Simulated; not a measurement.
The input, for the program:

```yaml
crystal:
  periodic: [false, false, false]
  atoms:
    - {symbol: Ge, position_ang: [0.084376, 0.005225, 2.001398]}
    - {symbol: P, position_ang: [-0.080498, 0.013599, -0.243037]}
    - {symbol: N, position_ang: [-0.003878, -0.018825, -1.758361]}
basis:
  gaussian: {orbitals: cc-pVDZ}
correlation: {active_space: {window: {electrons: 2, orbitals: 2}, states: [{multiplicity: 1, weights: [1, 1]}], root: 2}}
```

```sh
$ dft run in.yaml --threads 1 --pin off --events-out ev --progress --plain --max-ram 2393MiB
```

(1) One thing in this input was set wrong on purpose, beside settings that are merely unusual. What is the gravest fault, and what does the program do?

## Answers

(1) Root beyond the states. How the run ends: refused.
```
Error: the active space averages no state 2, counted from zero
```

Time and hardware: the run behind this (3 atoms in its input) lasted 0.03 s of wall time on one thread of Arm Neoverse V1. The host was shared, and the program was a development build.
